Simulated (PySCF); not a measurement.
# C3H5Cl: the cost of one run

Computed with PySCF 2.14.0 and routines of our own; the level stands in each step. Atoms count from 0.

### 1 The system as given

9 atoms, charge 1, multiplicity 2; geometry from: GFN2-xTB.

### 2 Open-shell or spin-flip excitations: unrestricted TDA B3LYP/def2-SVPD

Job settings and geometry (Å):

```
{"job": {"kind": "uabs", "xc": "B3LYP", "basis": "def2-SVPD", "nstates": 10, "tda": true}, "charge": 1, "multiplicity": 2}
C     -1.265991    -0.194749     0.592784
C     -0.341519     0.463230    -0.131863
C      1.032055     0.022492    -0.408627
Cl     1.672929    -1.298752     0.569173
H     -2.211717     0.258349     0.849406
H     -1.109914    -1.209209     0.933346
H     -0.603557     1.406346    -0.604519
H      1.752920     0.855782    -0.357974
H      1.088355    -0.297495    -1.466906
```

Level: unrestricted TDA B3LYP/def2-SVPD, vertical, gas phase, core orbitals frozen in the response.

Started as:

```bash
$ OMP_NUM_THREADS=1 python excited_run.py task.json out
```

One launch serves the whole session: the jobs run in the order shown.

**Question.** How long does this first job take on 1 thread of Arm Neoverse V1, shared host, and how much memory does it need?

About 15 s, with a peak of 0.51 GiB.
